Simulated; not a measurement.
System: CHO, net charge 0, doublet state. It need not be the lowest isomer of its formula. SMILES: [CH][O]
Geometry: optimised at B3LYP-D3(BJ)/def2-TZVP.

Property: atomisation energy (electronic, to ground-state atoms); the coupled-cluster value holds the core correlation from cc-pwCVTZ, in eV. Correlated levels leave the core frozen unless marked. UHF or UKS for open shells. No spin-orbit coupling. No relativistic terms. CBS marks a two-point X^-3 extrapolation of the correlation energy; Hartree-Fock from the larger set.

Level to compare with: CCSD(T)/CBS(aug-cc-pVTZ,aug-cc-pVQZ) plus the core term, 12.11 eV. It is a level with limits of its own, and the differences hold the functionals' basis error too.

**Question.** Rank these functionals by how close they come to CCSD(T)/CBS(aug-cc-pVTZ,aug-cc-pVQZ), closest first: BLYP/def2-TZVPD; r2SCAN0/def2-TZVPD; BHLYP/def2-TZVPD.

**Answer.** BLYP/def2-TZVPD (GGA, 12.43 eV, difference 0.32), r2SCAN0/def2-TZVPD (hybrid meta-GGA, 11.73 eV, difference -0.38), BHLYP/def2-TZVPD (global hybrid, 11.33 eV, difference -0.78)
